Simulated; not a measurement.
**One shape, several levels: SiH3 (SMILES [SiH3])**

We compute a comparison of 6 runs (UHF/6-31G*, U-revPBE/3-21G, U-r2SCAN/6-31G*, UB3LYP/6-31G*, USVWN5/6-31G*, RPA@PBE/3-21G) of SiH3. 

The results are computed with an electronic-structure code.

61 further runs of the same task are left out: 61 set aside as unsound or not needed.

**1. Starting point**

The species is SiH3 (4 atoms), meant as a doublet with charge 0. SMILES: `[SiH3]`. The H2–Si1 distance was set to 1.811 Å, away from the relaxed value.

Bond lengths: Si1–H3 1.449 Å, Si1–H4 1.448 Å. Angles: H3–Si1–H4 115.3°. A long bond or contact: Si1–H2 1.811 Å.

**2. The energy at UHF/6-31G(d) (spherical functions) (run 1)**

job.yaml reads:

```yaml
crystal:
  periodic: [false, false, false]
  atoms:
    - {symbol: Si, position_ang: [0.111422, -0.189070, -0.420273]}
    - {symbol: H, position_ang: [0.587110, 0.661780, 1.105640]}
    - {symbol: H, position_ang: [-0.290098, -1.571760, -0.261793]}
    - {symbol: H, position_ang: [-0.693848, 0.588540, -1.339123]}
basis:
  gaussian:
    orbitals: 6-31G_st_-spherical.json
magnetization:
  spin_polarized: true
  initial_magnetization: 1
hamiltonian:
  xc: hf
accuracy: high
```

The basis set 6-31G* is read from a file made from the Basis Set Exchange's data (not shown).

Launch:

```bash
$ dft run job.yaml --threads 1 --pin off --max-ram 2610MiB --events-out events.jsonl --progress --plain --runs-dir runs
```

Output:

```text
Warning: RAYON_NUM_THREADS=1 ignored (pool sized by the plan → 1); use --threads N
Functional definition: HF
  name "HF"
  exchange = exact_x
  correlation = 0
450 factors; integrals over basis functions are off by at most 5.1e-9 eV
mean field evaluation 1: about -7906.3546 eV, gradient 6.3e0 eV
mean field evaluation 2: about -7906.3908 eV, gradient 6.4e0 eV
mean field evaluation 4: about -7906.9339 eV, gradient 5.3e-1 eV
mean field evaluation 8: about -7906.9434 eV, gradient 7.6e-3 eV
mean field -7906.94336819 eV, -290.5748092623 hartree, gradient 5.0e-8 eV, S^2 0.757384; 0 other end points of the search recorded, 0 dependent functions left out
reference -7906.94336819 eV, -290.5748092623 hartree; 9, 8 occupied and 15, 16 virtual orbitals, 450 factors
Total energy: -7906.94336819 eV, -290.5748092623 hartree
```

It took 0.16 s on 1 thread of Arm Neoverse V2, shared host.

**3. A single-point energy at U-revPBE/3-21G (run 2)**

input.yaml reads:

```yaml
crystal:
  periodic: [false, false, false]
  atoms:
    - {symbol: Si, position_ang: [0.111422, -0.189070, -0.420273]}
    - {symbol: H, position_ang: [0.587110, 0.661780, 1.105640]}
    - {symbol: H, position_ang: [-0.290098, -1.571760, -0.261793]}
    - {symbol: H, position_ang: [-0.693848, 0.588540, -1.339123]}
basis:
  gaussian:
    orbitals: 3-21G.json
magnetization:
  spin_polarized: true
  initial_magnetization: 1
hamiltonian:
  xc: {name: revPBE}
accuracy: high
```

The basis set 3-21G is read from a file made from the Basis Set Exchange's data (not shown).

Launch:

```bash
$ dft run input.yaml --threads 1 --pin off --max-ram 2610MiB --events-out events.jsonl --progress --plain --runs-dir runs
```

Output:

```text
Warning: RAYON_NUM_THREADS=1 ignored (pool sized by the plan → 1); use --threads N
Functional definition: revPBE
  name "revPBE"
  parameter kappa = 1.245
  parameter beta = 0.06672455060314922
  exchange = pbe_x(kappa = kappa, mu = beta*pi^2/3)
  correlation = pbe_c(beta = beta)
376 factors; integrals over basis functions are off by at most 3.2e-9 eV
mean field evaluation 1: about -7880.1812 eV, gradient 4.3e0 eV
mean field evaluation 2: about -7880.3360 eV, gradient 1.5e0 eV
mean field evaluation 4: about -7880.3592 eV, gradient 1.5e-1 eV
mean field evaluation 8: about -7880.3501 eV, gradient 1.6e-3 eV
mean field evaluation 16: about -7880.3501 eV, gradient 8.2e-7 eV
mean field -7880.35014143 eV, -289.5975262042 hartree, gradient 1.2e-8 eV, S^2 0.752956; 0 other end points of the search recorded, 0 dependent functions left out
reference -7880.35014472 eV, -289.5975263251 hartree; 9, 8 occupied and 10, 11 virtual orbitals, 376 factors
Total energy: -7880.35014472 eV, -289.5975263251 hartree
```

It took 0.95 s on 1 thread of Arm Neoverse V2, shared host; peak memory 0.11 GiB.

Runs 3 to 4 aren't shown in full; the table further down has their settings and results.

**4. A single-point energy at USVWN5/6-31G(d) (spherical functions) (run 5)**

run.yaml reads:

```yaml
crystal:
  periodic: [false, false, false]
  atoms:
    - {symbol: Si, position_ang: [0.111422, -0.189070, -0.420273]}
    - {symbol: H, position_ang: [0.587110, 0.661780, 1.105640]}
    - {symbol: H, position_ang: [-0.290098, -1.571760, -0.261793]}
    - {symbol: H, position_ang: [-0.693848, 0.588540, -1.339123]}
basis:
  gaussian:
    orbitals: 6-31G_st_-spherical.json
total_charge: 0
magnetization:
  spin_polarized: true
  initial_magnetization: 1
hamiltonian:
  xc: {name: SVWN5}
accuracy: high
```

The basis set 6-31G* is read from a file made from the Basis Set Exchange's data (not shown).

Launch:

```bash
$ dft run run.yaml --threads 1 --pin off --max-ram 2610MiB --events-out events.jsonl --progress --plain --runs-dir runs
```

Output:

```text
Warning: RAYON_NUM_THREADS=1 ignored (pool sized by the plan → 1); use --threads N
Functional definition: SVWN5
  name "SVWN5"
  exchange = slater_x
  correlation = vwn5_c
450 factors; integrals over basis functions are off by at most 5.1e-9 eV
mean field evaluation 1: about -7890.3184 eV, gradient 6.4e0 eV
mean field evaluation 2: about -7890.5559 eV, gradient 4.1e0 eV
mean field evaluation 4: about -7890.7232 eV, gradient 1.1e-1 eV
mean field evaluation 8: about -7890.7179 eV, gradient 1.0e-2 eV
mean field evaluation 16: about -7890.7179 eV, gradient 2.8e-7 eV
mean field -7890.71790897 eV, -289.9785346340 hartree, gradient 3.4e-8 eV, S^2 0.751835; 0 other end points of the search recorded, 0 dependent functions left out
reference -7890.71791167 eV, -289.9785347330 hartree; 9, 8 occupied and 15, 16 virtual orbitals, 450 factors
Total energy: -7890.71791167 eV, -289.9785347330 hartree
```

Wall time 0.68 s (1 thread of Arm Neoverse V2, shared host); peak memory 0.094 GiB.

**5. A single-point energy at RPA@PBE/3-21G (run 6)**

job.yaml reads:

```yaml
crystal:
  periodic: [false, false, false]
  atoms:
    - symbol: Si
      position_ang: [0.111422, -0.189070, -0.420273]
    - symbol: H
      position_ang: [0.587110, 0.661780, 1.105640]
    - symbol: H
      position_ang: [-0.290098, -1.571760, -0.261793]
    - symbol: H
      position_ang: [-0.693848, 0.588540, -1.339123]
basis:
  gaussian: {orbitals: 3-21G.json}
magnetization: {spin_polarized: true, initial_magnetization: 1}
hamiltonian: {xc: {name: PBE}}
correlation: {method: rpa, frozen_orbitals: {H: 0, Si: 5}}
accuracy: high
```

The basis set 3-21G is read from a file made from the Basis Set Exchange's data (not shown).

Launch:

```bash
$ dft run job.yaml --threads 1 --pin off --max-ram 2610MiB --events-out events.jsonl --progress --plain --runs-dir runs
```

Output:

```text
Warning: RAYON_NUM_THREADS=1 ignored (pool sized by the plan → 1); use --threads N
Functional definition: PBE
  name "PBE"
  parameter kappa = 0.804
[... 3 set-up lines as earlier in the session ...]
376 factors; integrals over basis functions are off by at most 3.2e-9 eV
mean field evaluation 1: about -7877.4021 eV, gradient 4.4e0 eV
mean field evaluation 2: about -7877.3902 eV, gradient 4.5e0 eV
mean field evaluation 4: about -7877.5742 eV, gradient 7.6e-1 eV
mean field evaluation 8: about -7877.5812 eV, gradient 1.3e-2 eV
mean field evaluation 16: about -7877.5812 eV, gradient 6.0e-7 eV
mean field -7877.58120112 eV, -289.4957695250 hartree, gradient 6.7e-8 eV, S^2 0.752569; 0 other end points of the search recorded, 0 dependent functions left out
5 core orbitals not correlated: weight in the atoms' cores, before any rotation towards them, 1.000 or more for the frozen orbitals, at most 0.000 for the correlated occupied ones
reference -7865.31566776 eV, -289.0450194878 hartree; 4, 3 occupied and 10, 11 virtual orbitals, 376 factors
Total energy: -7868.74484256 eV, -289.1710393372 hartree
```

It took 1 s on 1 thread of Arm Neoverse V2, shared host; peak memory 0.11 GiB.

**6. Overview of the runs**

```csv
run,level,frozen core orbitals,energy (Eh),⟨S²⟩,wall time
1,UHF/6-31G* (spherical functions),–,-290.574809,0.757,0.16 s
2,U-revPBE/3-21G,–,-289.597526,0.753,0.95 s
3,U-r2SCAN/6-31G* (spherical functions),–,-291.151545,0.756,2.8 s
4,UB3LYP/6-31G* (spherical functions),–,-291.204836,0.752,1.5 s
5,USVWN5/6-31G* (spherical functions),–,-289.978535,0.752,0.68 s
6,RPA@PBE/3-21G,5,-289.171039,0.753,1 s
```

**7. Outcome**

| quantity | value |
| --- | --- |
| run 6: total energy | -289.17104 Eh |
| run 6: RPA correlation energy (valence) | -126.0 mEh |
| run 6: ⟨S²⟩ of the reference determinant | 0.753 |

In words: Totals of different functionals can't be ranked against each other. All runs together took 7.1 s, the longest 2.8 s.
